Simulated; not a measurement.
Input:

Input:
```yaml
crystal:
  periodic: [false, false, false]
  atoms:
    - {symbol: C, position_ang: [-0.04566875, -0.39730660, 0.75842068]}
    - {symbol: N, position_ang: [-0.06068296, 0.82151507, 0.08928388]}
    - {symbol: C, position_ang: [-0.09709549, -0.43786549, -0.70192434]}
    - {symbol: H, position_ang: [0.80979662, 1.34633935, 0.06235923]}
    - {symbol: H, position_ang: [-1.03269690, -0.61561274, -1.21833865]}
    - {symbol: H, position_ang: [0.71084104, -0.74816657, 1.44822405]}
    - {symbol: H, position_ang: [0.79342538, -0.72213289, -1.25620991]}
basis:
  gaussian:
    orbitals: def2-TZVPD
hamiltonian:
  xc: {name: wB97M-V}
magnetization: {spin_polarized: true, initial_magnetization: 1}
output: {forces: true}
```

### Question
What final total energy does it print?

### Answer
-133.23608 Eh (wB97M-V/def2-TZVPD). The basis has 147 functions.
